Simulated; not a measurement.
**Nudged elastic band run: BCl₂H₂**

Input file:

```yaml
crystal:
  periodic: [false, false, false]
  atoms:
    - { symbol: B, position_ang: [0.0, -0.000763, -0.287583] }
    - { symbol: H, position_ang: [0.0, -0.003602, 0.90438] }
    - { symbol: Cl, position_ang: [1.53601, 0.001423, -1.153448] }
    - { symbol: Cl, position_ang: [-1.53601, 0.001423, -1.153448] }
    - { symbol: H, position_ang: [0.0, 0.001519, 3.670097] }
magnetization:
  spin_polarized: true
  initial_magnetization: 1
basis:
  gaussian: { orbitals: "6-31G*" }
hamiltonian:
  xc: blyp
neb:
  order_check: false
  images: 5
  f_tol: 0.05
  max_iterations: 60
  final_atoms:
    - { symbol: B, position_ang: [0.0, 0.00049796, -0.69255709] }
    - { symbol: H, position_ang: [0.0, -0.00094352, 2.45857558] }
    - { symbol: Cl, position_ang: [1.556927, 0.00086593, -1.496948] }
    - { symbol: Cl, position_ang: [-1.556927, 0.00086593, -1.496948] }
    - { symbol: H, position_ang: [0.0, -0.00128629, 3.20787551] }
  initial_path:
    images:
      - { positions_ang: [[0.0, -0.000763, -0.287583], [0.0, -0.003602, 0.90438], [1.53601, 0.001423, -1.153448], [-1.53601, 0.001423, -1.153448], [0.0, 0.001519, 3.670097]] }
      - { positions_ang: [[0.0, -0.00046048, -0.19172212], [0.0, -0.00252838, 1.08291984], [1.56094, 0.00111003, -1.07896544], [-1.56094, 0.00111003, -1.07896544], [0.0, 0.0007688, 3.24673116]] }
      - { positions_ang: [[0.0, -0.00015795, -0.09586125], [0.0, -0.00145476, 1.26145969], [1.58587, 0.00079706, -1.00448287], [-1.58587, 0.00079706, -1.00448287], [0.0, 1.86e-05, 2.82336531]] }
      - { positions_ang: [[0.0, 0.00014457, -3.7e-07], [0.0, -0.00038114, 1.43999953], [1.6108, 0.00048409, -0.93000031], [-1.6108, 0.00048409, -0.93000031], [0.0, -0.0007316, 2.39999947]] }
      - { positions_ang: [[0.0, 0.00026237, -0.23085261], [0.0, -0.0005686, 1.77952488], [1.59284233, 0.00061137, -1.11898288], [-1.59284233, 0.00061137, -1.11898288], [0.0, -0.0009165, 2.66929148]] }
      - { positions_ang: [[0.0, 0.00038016, -0.46170485], [0.0, -0.00075606, 2.11905023], [1.57488467, 0.00073865, -1.30796544], [-1.57488467, 0.00073865, -1.30796544], [0.0, -0.00110139, 2.93858349]] }
      - { positions_ang: [[0.0, 0.00049796, -0.69255709], [0.0, -0.00094352, 2.45857558], [1.556927, 0.00086593, -1.496948], [-1.556927, 0.00086593, -1.496948], [0.0, -0.00128629, 3.20787551]] }
```

Launched with:

```bash
$ dft run input.yaml --threads 1 --pin off --max-ram 2048MiB --backend cpu --events-out ev --progress --plain --runs-dir out
```

Output, in part (warnings, iteration lines, the closing report on the highest movable image, with atoms numbered from 0):

```
NEB end point (image 0): max|allowed force component| = 2.914e-3 eV/Å (the criterion of neb.relax_end_points is 1.000e-2)
NEB end point (image 6): max|allowed force component| = 7.217e-3 eV/Å (the criterion of neb.relax_end_points is 1.000e-2)
NEB iter   1: max|band force component| = 2.484e0 eV/Å  barrier→ = 0.4281 eV  barrier← = 0.5152 eV  Δτ_max = 0.1517 Å  (258 SCF iters)
NEB iter   2: max|band force component| = 1.949e0 eV/Å  barrier→ = 0.4025 eV  barrier← = 0.4896 eV  Δτ_max = 0.1106 Å  (152 SCF iters)
NEB iter   3: max|band force component| = 8.258e-1 eV/Å  barrier→ = 0.1981 eV  barrier← = 0.2852 eV  Δτ_max = 0.0942 Å  (155 SCF iters)
NEB iter   4: max|band force component| = 5.679e-1 eV/Å  barrier→ = 0.1958 eV  barrier← = 0.2829 eV  Δτ_max = 0.0667 Å  (149 SCF iters)
NEB iter   5: max|band force component| = 5.561e-1 eV/Å  barrier→ = 0.1690 eV  barrier← = 0.2560 eV  CI = image 3  Δτ_max = 0.0985 Å  (145 SCF iters)
NEB iter   6: max|band force component| = 7.251e-1 eV/Å  barrier→ = 0.2352 eV  barrier← = 0.3223 eV  CI = image 3  Δτ_max = 0.0489 Å  (150 SCF iters)
NEB iter   7: max|band force component| = 3.808e-1 eV/Å  barrier→ = 0.2280 eV  barrier← = 0.3150 eV  CI = image 3  Δτ_max = 0.0441 Å  (145 SCF iters)
NEB iter   8: max|band force component| = 5.869e-2 eV/Å  barrier→ = 0.2241 eV  barrier← = 0.3112 eV  CI = image 3  Δτ_max = 0.0489 Å  (136 SCF iters)
NEB iter   9: max|band force component| = 4.955e-2 eV/Å  barrier→ = 0.2240 eV  barrier← = 0.3111 eV  CI = image 3  Δτ_max = 0.0000 Å  (314 SCF iters)
Total energy: -25751.49635115 eV, -946.3500359136 hartree
Atom 0 at    -0.000001    -0.006948    -0.042423 Å, force     0.000000     0.023287     0.008137 eV/Å
Atom 1 at     0.000000    -0.000966     1.396853 Å, force    -0.000000    -0.023560    -0.016211 eV/Å
Atom 2 at     1.547269     0.003317    -0.874265 Å, force     0.003486    -0.005116     0.004126 eV/Å
Atom 3 at    -1.547269     0.003317    -0.874265 Å, force    -0.003486    -0.005116     0.004126 eV/Å
Atom 4 at     0.000000     0.001280     2.374098 Å, force    -0.000000     0.010504    -0.000178 eV/Å
Dipole moment:     0.000000    -0.000901    -0.087845 e Å
```

It converged. A vibrational analysis at the climbing image gives 2 clearly imaginary modes (1052i, 76i cm⁻¹): a point of higher order. A lower path may pass nearby, or the ends, which weren't checked, may share the extra mode.

Final band (atoms are numbered from 1 in the order of the input):

| image | path coordinate (Å) | energy (eV) | B1–H2 (Å) | H2–H5 (Å) |
| --- | --- | --- | --- | --- |
| 0 | 0.00 | 0.000 | 1.19 | 2.77 |
| 1 | 0.50 | 0.007 | 1.19 | 2.21 |
| 2 | 0.99 | 0.061 | 1.21 | 1.65 |
| 3 | 1.49 | 0.224 | 1.44 | 0.98 |
| 4 | 2.08 | 0.013 | 2.09 | 0.77 |
| 5 | 2.68 | -0.072 | 2.64 | 0.75 |
| 6 | 3.27 | -0.087 | 3.15 | 0.75 |

The run took 48 s on 1 thread of Intel(R) Xeon(R) 6975P-C (Granite Rapids) (shared host), peak memory 0.14 GiB.
